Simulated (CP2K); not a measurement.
# PM6 run of CH8BN (SMILES C[BH2-][NH3+])

What is the energy difference between two shapes of CH8BN at PM6? 

The calculation is run with CP2K 2026.2.

4 further runs of the same task are left out: 1 that didn't finish, 3 set aside as unsound or not needed.

## 1. The system as given

CH8BN: 11 atoms, total charge 0, spin state singlet. As SMILES, `C[BH2-][NH3+]`. The coordinates come from a GFN2-xTB relaxation.

Bond lengths: C1–B2 1.621 Å, B2–N3 1.662 Å, C1–H4 1.087 Å, C1–H5 1.092 Å, C1–H6 1.091 Å, B2–H7 1.192 Å, B2–H8 1.193 Å, N3–H9 1.013 Å, N3–H10 1.013 Å, N3–H11 1.014 Å. Some angles: C1–B2–N3 104.6°, C1–B2–H7 113.8°, C1–B2–H8 113.8°, N3–B2–H7 105.1°, N3–B2–H8 105.1°, B2–C1–H4 111.0°, B2–C1–H5 112.6°, B2–C1–H6 112.7°, B2–N3–H9 107.9°, B2–N3–H10 110.2°.

## 2. Energy and gradient at PM6

Contents of gas.inp:

```
&GLOBAL
   PROJECT_NAME gas
   RUN_TYPE ENERGY_FORCE
   PRINT_LEVEL MEDIUM
&END GLOBAL

&FORCE_EVAL
   METHOD Quickstep
   &DFT
      &QS
         METHOD PM6
         EPS_DEFAULT 1.0E-10
         &SE
            &COULOMB
               CUTOFF [angstrom] 50
               RC_RANGE [angstrom] 0
            &END COULOMB
            &EXCHANGE
               CUTOFF [angstrom] 50
               RC_RANGE [angstrom] 0
            &END EXCHANGE
         &END SE
      &END QS
      &POISSON
         PERIODIC NONE
         POISSON_SOLVER ANALYTIC
      &END POISSON
      &SCF
         SCF_GUESS ATOMIC
         EPS_SCF 1.0E-06
         MAX_SCF 150
         ADDED_MOS 2
         &DIAGONALIZATION
            ALGORITHM STANDARD
         &END DIAGONALIZATION
         &MIXING
            METHOD DIRECT_P_MIXING
            ALPHA 0.4
         &END MIXING
      &END SCF
      &PRINT
         &MOMENTS
            PERIODIC F
            REFERENCE COM
            MAX_MOMENT 1
         &END MOMENTS
         &MO ON
            ENERGIES T
            OCCUPATION_NUMBERS T
            NDIGITS 6
            &EACH
               QS_SCF 0
            &END EACH
            ADD_LAST NUMERIC
         &END MO
         &HIRSHFELD OFF
         &END HIRSHFELD
      &END PRINT
   &END DFT
   &SUBSYS
      &CELL
         ABC 13.6 13.1 13.3
         PERIODIC NONE
      &END CELL
      &COORD
         C      6.093210     7.054745     5.959525
         B      6.552000     6.160925     7.231075
         N      8.204320     6.334755     7.289905
         H      5.015230     7.014665     5.824365
         H      6.536200     6.711225     5.022845
         H      6.353130     8.108905     6.070375
         H      6.158500     6.576185     8.277155
         H      6.367290     4.991095     7.089175
         H      8.409390     7.321015     7.399355
         H      8.584770     5.804925     8.065085
         H      8.584080     5.999335     6.412035
      &END COORD
   &END SUBSYS
   &PRINT
      &FORCES ON
      &END FORCES
   &END PRINT
&END FORCE_EVAL
```

On the command line:

```console
$ OMP_NUM_THREADS=1 cp2k.psmp -i gas.inp > gas.out 2>&1
```

What it wrote:

```text
CP2K| version string:                                       CP2K version 2026.2
[...]
 GLOBAL| Method name                                                        CP2K
[...]
 GLOBAL| Run type                                                   ENERGY_FORCE
[...]
                             - Atoms:                                         11
[...]
                             - Spherical basis functions:                     20
[...]
 Number of electrons:                                                         20
[...]
     1 P_Mix/Diag. 0.40E+00    0.0     0.83277509       -11.1528888926 -1.12E+01
[...]
    17 DIIS/Diag.  0.19E-06    0.0     0.00000033       -17.1677215951 -6.12E-12
  *** SCF run converged in    17 steps ***
  Core-core repulsion energy [eV]:                           1102.63740520054603
  Core Hamiltonian energy [eV]:                              -720.33682042972430
  Two-electron integral energy [eV]:                        -1698.91609407425062
  Electronic energy [eV]:                                   -1569.79486746684984
  Total energy [eV]:                                         -467.15746226630370
  Atomic reference energy [eV]:                               465.93536659678944
  Heat of formation [kcal/mol]:                               -28.18219787485997
[...]
 SE_DIPOLE| Moment [Debye]         -5.53833672      -0.52647243      -0.26938822
 SE_DIPOLE| Derivative [a.u.]       0.00000000       0.00000000       0.00000000
 ENERGY| Total FORCE_EVAL ( QS ) energy [hartree]            -17.167721595083552
 FORCES| Atomic forces [hartree/bohr]
 FORCES|   Atom     x               y               z               |f|
 FORCES|      1  5.01655163E-03  2.52573131E-03 -2.77575769E-03   6.26497723E-03
 FORCES|      2  1.94816525E-02  5.98934060E-03 -4.81482113E-03   2.09425282E-02
 FORCES|      3 -2.12106290E-02 -2.17071463E-03 -1.22285473E-03   2.13564547E-02
 FORCES|      4 -1.62031447E-03 -3.35549123E-03  4.21064496E-03   5.62265697E-03
 FORCES|      5 -4.49208737E-04 -2.16055369E-03  2.31138090E-03   3.19566306E-03
 FORCES|      6 -4.89316387E-04 -1.61601182E-03  2.70794635E-03   3.19122204E-03
 FORCES|      7 -3.08208344E-03  1.61485161E-03  1.10392005E-03   3.65042786E-03
 FORCES|      8 -2.56840372E-03 -1.69189008E-03 -1.61564525E-03   3.47411849E-03
 FORCES|      9  2.36772016E-03 -3.62731785E-05  3.35610810E-04   2.39166241E-03
 FORCES|     10  3.30229325E-04  6.98675754E-04 -7.35667702E-04   1.06696119E-03
 FORCES|     11  2.22380216E-03  2.02335336E-04  4.95243430E-04   2.28724762E-03
 FORCES| Sum     2.63677968E-16  3.74700271E-16  1.73472348E-16
 FORCES| Total atomic force                                       4.89917360E-16
[...]
```

Wall time 0.26 s (1 thread of Arm Neoverse V1, shared host).

## 3. The distorted shape at the same level

Contents of calc.inp:

```
&GLOBAL
  PROJECT_NAME calc
  RUN_TYPE ENERGY_FORCE
  PRINT_LEVEL MEDIUM
&END GLOBAL
&FORCE_EVAL
  METHOD Quickstep
  &DFT
    ! Quickstep
    &QS
      METHOD PM6
      EPS_DEFAULT 1.0E-10
      &SE
        &COULOMB
          CUTOFF [angstrom] 50
          RC_RANGE [angstrom] 0
        &END COULOMB
        &EXCHANGE
          CUTOFF [angstrom] 50
          RC_RANGE [angstrom] 0
        &END EXCHANGE
      &END SE
    &END QS
    ! isolated system
    &POISSON
      PERIODIC NONE
      POISSON_SOLVER ANALYTIC
    &END POISSON
    &SCF
      SCF_GUESS ATOMIC
      EPS_SCF 1.0E-06
      MAX_SCF 150
      ADDED_MOS 2
      &DIAGONALIZATION
        ALGORITHM STANDARD
      &END DIAGONALIZATION
      &MIXING
        METHOD DIRECT_P_MIXING
        ALPHA 0.4
      &END MIXING
    &END SCF
    &PRINT
      &MOMENTS
        PERIODIC F
        REFERENCE COM
        MAX_MOMENT 1
      &END MOMENTS
      &MO ON
        ENERGIES T
        OCCUPATION_NUMBERS T
        NDIGITS 6
        &EACH
          QS_SCF 0
        &END EACH
        ADD_LAST NUMERIC
      &END MO
      &HIRSHFELD OFF
      &END HIRSHFELD
    &END PRINT
  &END DFT
  &SUBSYS
    ! box in angstrom
    &CELL
      ABC 13.7 13.1 13.3
      PERIODIC NONE
    &END CELL
    &COORD
      C      6.160026     7.011980     5.929844
      B      6.581634     6.053426     7.216942
      N      8.361116     6.444809     7.327966
      H      5.004267     6.944571     5.820649
      H      6.552210     6.711879     4.981736
      H      6.384436     8.122094     6.028278
      H      6.226398     6.580630     8.318264
      H      6.374800     4.977906     7.124723
      H      8.406860     7.268001     7.543575
      H      8.583121     5.791330     8.081087
      H      8.695732     5.965600     6.447784
    &END COORD
  &END SUBSYS
  ! extra output
  &PRINT
    &FORCES ON
    &END FORCES
  &END PRINT
&END FORCE_EVAL
```

On the command line:

```console
$ OMP_NUM_THREADS=1 cp2k.psmp -i calc.inp > calc.out 2>&1
```

What it wrote:

```text
CP2K| version string:                                       CP2K version 2026.2
[...]
 GLOBAL| Method name                                                        CP2K
[...]
 GLOBAL| Run type                                                   ENERGY_FORCE
[...]
                             - Atoms:                                         11
[...]
                             - Spherical basis functions:                     20
[...]
 Number of electrons:                                                         20
[...]
     1 P_Mix/Diag. 0.40E+00    0.0     0.84902842       -11.1662758586 -1.12E+01
[...]
    16 DIIS/Diag.  0.31E-06    0.0     0.00000055       -17.1176406573 -1.37E-11
  *** SCF run converged in    16 steps ***
  Core-core repulsion energy [eV]:                           1086.20193286169138
  Core Hamiltonian energy [eV]:                              -723.33957525124788
  Two-electron integral energy [eV]:                        -1657.31409650861906
  Electronic energy [eV]:                                   -1551.99662350555741
  Total energy [eV]:                                         -465.79469064386598
  Atomic reference energy [eV]:                               465.93536659678944
  Heat of formation [kcal/mol]:                                 3.24406479821577
[...]
 SE_DIPOLE| Moment [Debye]         -4.69158343      -0.34026015      -0.38743711
 SE_DIPOLE| Derivative [a.u.]       0.00000000       0.00000000       0.00000000
 ENERGY| Total FORCE_EVAL ( QS ) energy [hartree]            -17.117640657281932
 FORCES| Atomic forces [hartree/bohr]
 FORCES|   Atom     x               y               z               |f|
 FORCES|      1 -2.79891317E-02  8.85062375E-03  1.53016557E-02   3.31038623E-02
 FORCES|      2  2.56945046E-02  1.16386519E-01  1.75713573E-02   1.20477309E-01
 FORCES|      3 -6.24828285E-02 -1.53654673E-01 -2.55556454E-02   1.67830132E-01
 FORCES|      4  3.20417723E-02  8.49196203E-05  6.87919314E-03   3.27720259E-02
 FORCES|      5  4.59914358E-03 -6.26678866E-03 -2.67026969E-03   8.21919108E-03
 FORCES|      6 -3.56544796E-03 -2.59934942E-02  4.59437053E-03   2.66361109E-02
 FORCES|      7  6.34749933E-03 -1.56665259E-02 -3.14168270E-02   3.56755911E-02
 FORCES|      8 -1.82716398E-03 -5.63177308E-02 -8.17217444E-03   5.69368928E-02
 FORCES|      9  1.77058498E-02  9.34389326E-02  7.69260565E-03   9.54123023E-02
 FORCES|     10  7.54871063E-03  8.26268345E-03  3.08891191E-03   1.16101829E-02
 FORCES|     11  1.92709186E-03  3.08755334E-02  1.26868222E-02   3.34360240E-02
 FORCES| Sum     9.71445147E-17 -5.55111512E-17  8.32667268E-17
 FORCES| Total atomic force                                       1.39470041E-16
[...]
```

Wall time 0.26 s (1 thread of Arm Neoverse V1, shared host).

## 4. Results

At PM6:

| quantity | value |
| --- | --- |
| first shape: total energy | -17.16772 Eh |
| first shape: dipole moment | 5.57 D |
| first shape: HOMO energy | -9.74 eV |
| first shape: LUMO energy | 1.89 eV |
| first shape: HOMO–LUMO gap | 11.63 eV |
| first shape: heat of formation at this unrelaxed shape | -28.2 kcal/mol |
| first shape: largest force on an atom | 1.098 eV/Å |
| distorted shape: total energy | -17.11764 Eh |
| distorted shape: dipole moment | 4.72 D |
| distorted shape: HOMO energy | -9.79 eV |
| distorted shape: LUMO energy | 1.85 eV |
| distorted shape: HOMO–LUMO gap | 11.64 eV |
| distorted shape: heat of formation at this unrelaxed shape | 3.2 kcal/mol |
| distorted shape: largest force on an atom | 8.630 eV/Å |
| energy change with the atoms displaced | 1.363 eV |

In words: With the atoms displaced the energy rises by 1.36 eV (131 kJ/mol). The first shape isn't relaxed at this level, so the change isn't measured from a minimum. The largest force (first shape) is 1.10 eV/Å: the shape isn't a stationary point for this species at this level.
